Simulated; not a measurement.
Reaction (substitution at a C–C bond): `CCCCC(=O)O` + CH₃OH → `CCCCOC` + `O=CO`

Isolated molecules relaxed with PBE0-D4/def2-TZVP; ΔE leaves out vibrations. CBS: MP2 limit from def2 TZ/QZ plus the TZ coupled-cluster correction, frozen cores. This one scheme is used for every species. DFT in def2-TZVPP. Each species was taken in one conformer, which may not be the lowest.

```
        level  ΔE (kJ/mol)  difference from CCSD(T)/CBS
       PBE-D4         54.0                         -6.2
    revPBE-D4         53.3                         -6.9
   r2SCANh-D4         58.4                         -1.8
 CAM-B3LYP-D4         53.8                         -6.4
     PBE-QIDH         60.1                         -0.1
       r2SCAN         56.6                         -3.6
      r2SCANh         57.8                         -2.4
 MP2/def2-SVP         54.9                         -5.3
HF/def2-TZVPP         50.9                         -9.3
 HF/CBS(def2)         50.8                         -9.4
  CCSD(T)/CBS         60.2                            0
```

Largest T1 diagnostic among the species: 0.016.

The D4 term adds +3.3 kJ/mol with B3LYP and +1.8 kJ/mol with PBE0; it sums over pairs of atoms, weighted by their polarisabilities, and B3LYP, whose exchange is more repulsive, gets the larger term. Leaving LDA and LC-ωPBE aside and taking each functional with its dispersion term where it has one, the values, not all of them listed here, spread over 11.5 kJ/mol, from BLYP-D4 to r2SCAN0-D4. LDA lies +5.3 kJ/mol from PBE without D4.

B3LYP here is the variant with VWN-RPA as its local correlation; programs differ in this.

CCSD(T)/CBS has its own doubt, a few kJ/mol and more with outer-core shells, so smaller differences from it don't rank the levels.

Wall-clock times of runs on species here (5 to 18 atoms): revPBE-D4/def2-TZVPP single point (4 runs), 1.1 to 6.5 s each on 2 threads, plus one NVIDIA H100 GPU for 2 of the runs; PBE0-D4/def2-TZVP vibrational analysis (2 runs), 29 to 51 s each on 2 threads. They ran on AMD EPYC or AMD EPYC 7R13 (where recorded). Some hosts and some GPUs were shared, and the program was a development build.
